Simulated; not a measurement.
AlH6PSi (`[AlH2][SiH2]P`). The species carries charge 0 and has multiplicity 1.

Cartesian coordinates in Å:
```
Al 1.929 0.038 0.575
Si -0.523 -0.069 0.581
P -1.260 -0.574 -1.504
H 2.759 -1.168 -0.040
H 2.704 1.295 1.162
H -1.167 1.162 1.123
H -0.969 -1.207 1.441
H -2.598 -0.153 -1.276
H -0.874 0.676 -2.061
```

List the harmonic frequencies (cm⁻¹, unscaled) at PBE0-D4/def2-TZVP. (Estimate.)

Computed: 28i, 92, 130, 319, 368, 430, 463, 507, 591, 624, 725, 765, 803, 925, 1094, 1910, 1923, 2182, 2193, 2400, 2411.

Wall times of runs on this molecule (9 atoms): PBE0-D4/def2-TZVP relaxation, 11 s; PBE0-D4/def2-TZVP vibrational analysis, 72 s. They ran on 2 threads of Intel Xeon Platinum 8581C. The hosts were shared, and the program was a development build.
